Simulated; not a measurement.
Pulling on the B1–F2 bond in BF (multiplicity 1 held). Energies count from the point at 1.265 Å.


R- and RO- levels are restricted; in cc, def2 and unpolarised 6-31G sets they are followed outwards from rest. Active spaces are followed from rest. Full CI gives the lowest state of the spin. Levels need not reach the same state.

Frozen-core correlation.

The values were computed with an electronic-structure code. Each number belongs to the level named beside it.

Energies in kJ/mol.

```csv
R (Å),R-SCS-MP2/6-31G,R-CCSD(T)/6-31G,"CASSCF(10,8)/6-31G","SC-NEVPT2 on CASSCF(10,8)/6-31G","FIC-MRCISD+Q on CASSCF(10,8)/6-31G",FCI/6-31G
1.012,409,416,405,405,411,416
1.138,103,107,101,101,105,107
1.265,0,0,0,0,0,0
1.391,-7,-11,-5,-6,-9,-11
1.518,30,24,35,33,25,23
1.708,119,108,129,124,109,107
1.897,214,200,229,221,199,198
2.214,357,338,380,364,328,334
2.530,474,444,494,467,425,441
2.909,582,517,576,549,513,531
3.415,683,402,619,599,569,589
4.048,746,-407,631,612,584,606
5.060,729,-1162,633,613,586,609
```

Doubts at one or more of the structures used: a restricted determinant that unrestricted orbitals would lower (R-SCS-MP2/6-31G, R-CCSD(T)/6-31G); T1 above 0.05 (R-CCSD(T)/6-31G); other coupled-cluster roots lie near (R-CCSD(T)/6-31G).
